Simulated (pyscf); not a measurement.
H₃Si–O–GeH₃ + water (H₂O) -> silanol (HO–SiH₃) + HO–GeH₃, a four-centre exchange (singlet surface; O–Si, H–O broken, O–Si, H–O formed). Optimised with ωB97X-D3(BJ)/def2-SVP in PySCF. Energies in kcal/mol from the separated reactants.

AM1 to PM7: differences of heats of formation from MOPAC. 

### Question
Quick PM6 single points give ΔE‡ = 4.7 kcal/mol and ΔE = -147.2 kcal/mol. What does ωB97M-D3(BJ)/def2-TZVP give, and how far is the quick result from it?

### Answer
ωB97M-D3(BJ)/def2-TZVP gives ΔE‡ = 23.9 kcal/mol and ΔE = +3.3 kcal/mol. PM6 lies 19.2 kcal/mol under it in the barrier and 150.5 kcal/mol under it in the reaction energy, so on this step it does not hold to within 3.0 kcal/mol. ωB97M-D3(BJ)/def2-TZVP has limits of its own. On the reactant side the descent ends in a complex, 4.5 kcal/mol under the separated species and 28.9 kcal/mol under the saddle at ωB97X-D3(BJ)/def2-TZVP. On the product side the descent ends in a complex, 5.3 kcal/mol under the separated species and 24.9 kcal/mol under the saddle at ωB97X-D3(BJ)/def2-TZVP. This is the saddle that the search found; another between the same sides may lie lower. In the def2 sets elements up to Kr have no core potential.
